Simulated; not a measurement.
# What a trial cell of CaB2C6 relaxes into

Theory: DFT PBE, scalar-relativistic, plane waves, PAW. Cutoff 420 eV, Γ-centred k mesh, Gaussian smearing, no spin polarisation in the final step.

CaB2C6 was placed on the sites of a reported RhO2F6 cell (P-1, No. 2), with Ca in place of Rh, B in place of O, C in place of F, at a guessed volume.

```xyz
9
Lattice="4.9200 0.0000 0.0000 1.0503 4.8604 0.0000 0.0299 0.9924 4.8789" Properties=species:S:1:pos:R:3 pbc="T T T"
Ca    0.0000    0.0000    0.0000
B     3.2671    3.3434    2.6930
B     2.7331    2.5094    2.1859
C     0.7027    1.8039    3.3417
C     5.2975    4.0490    1.5372
C     1.8716    4.2314    4.4129
C     4.1287    1.6215    0.4660
C     1.5139    0.4447    0.9535
C     4.4863    5.4082    3.9254
```

Cell and atoms relax at zero pressure; the relaxation can't lower the symmetry of the start. After a coarse first stage the cell is made exact in the group found at 0.06 Å.

The zero of energy is the elements' standard structures at the same level; no fitted shifts are applied.

Q: Which crystal results?

A: It ends in C2/m (No. 12). Conventional cell: a = 7.294 Å, b = 6.605 Å, c = 4.283 Å, β = 122.0°. Ca has 12 C at 2.51–2.81 Å (next B at 3.12 Å); around B lie 3 C at 1.65–1.69 Å, 1 B at 1.85 Å and 1 C at 1.96 Å; C on Wyckoff site j (4 atoms of the primitive cell) is coordinated by 1 C at 1.36 Å, 1 C at 1.52 Å and 1 B at 1.65 Å; C on Wyckoff site i (2 atoms of the primitive cell) has 2 C at 1.52 Å, 1 B at 1.69 Å and 1 B at 1.96 Å.

```xyz
9
Lattice="3.6470 -3.3025 0.0000 3.6470 3.3025 0.0000 -2.2728 0.0000 3.6303" Properties=species:S:1:pos:R:3 pbc="T T T"
Ca    0.0000    0.0000    0.0000
B     2.0626    0.0000    2.6245
B     2.9586    0.0000    1.0059
C     2.2430   -1.1164    0.0172
C     2.7782    1.1164    3.6132
C     2.7782   -1.1164    3.6132
C     2.2430    1.1164    0.0172
C     0.3741    0.0000    2.7007
C     4.6471    0.0000    0.9296
```

Q: What are its volume, energy, density and gap?

A: The volume per atom is 9.72 Å³, the density is 2.54 g/cm³ and the energy over the elements is 0.56 eV/atom. The gap on the 8×8×10 mesh is 0 eV (a metal).

The final run used a 8×8×10 mesh on its 9-atom cell and 0.10 eV smearing. For metals, differences of a few meV/atom aren't resolved. A structure relaxed within its symmetry needn't be a true minimum.

Cost: 4 runs of about 7.1 core-minutes in all, on Arm Neoverse V1 (shared hosts).